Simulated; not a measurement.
One start relaxed at several levels (unnamed code in 6-31G; correlated levels with the program's default frozen cores; the program runs unrestricted): C2H (intended: SMILES [C]#C), every atom displaced at random, sigma 0.10 A.

```xyz
3

C      1.1606     0.0595    -0.0242
C      0.0198     0.0364     0.1374
H     -1.1804    -0.0959    -0.1132
```
Charge 0, spin multiplicity 2.

FCI started from a stationary point reached with frozen-core CCSD(T)/6-31G. Bonds are judged by distance (1.2 times the sum of covalent radii, 1.32 for bridging hydrogen, 1.5 where pieces are held stiffly; atoms across a flat four-ring of two O, N, S or halogen bridges, and doubly bridged s-block atoms, are not joined).

The multiplicity alone is fixed; the levels may sit in different spatial states.

| level | first stationary point | lowering from it (kcal/mol) | final structure | point group | C–C bonds (Å) | C–H bonds (Å) | lowest mode (cm⁻¹) | rough cost (core-s, shared machine) |
|---|---|---|---|---|---|---|---|---|
| HF | minimum | 0.0 | same bonds | C∞v | 1.235 | 1.055 | 499 | 8 |
| PBE | minimum | 0.0 | same bonds | C∞v | 1.227 | 1.074 | 80 | 10 |
| MP2 | minimum | 0.0 | same bonds | C∞v | 1.195 | 1.065 | 810 | 9 |
| CCSD(T) | minimum | 0.0 | same bonds | C∞v | 1.237 | 1.074 | 426 | 30 |
| FCI | minimum | 0.0 | same bonds | C∞v | 1.241 | 1.075 | 367 | 4000 (from a pre-relaxed start) |

HF: <S²> is 1.33 against 0.75 for a pure state, so the energy is that of a mixture of spin states.
PBE: At the end point <S²> = 0.78.
PBE: Another run at this linear structure gives bending modes that are not degenerate, so the frequency of this very soft bend is only rough.
PBE: The multiplicity was held at 2; other spin states were not compared, and one may lie lower.
MP2: <S²> of the reference determinant is 1.18 against 0.75 for a pure state, so the energy is that of a mixture of spin states.
CCSD(T): <S²> of the reference determinant is 1.34 against 0.75 for a pure state, so the energy is that of a mixture of spin states.
CCSD(T): The T1 diagnostic is 0.078, a warning sign for a single-reference method.
FCI: Full CI is exact only within this basis and frozen core, and gives the lowest state of the symmetry of its starting determinant.
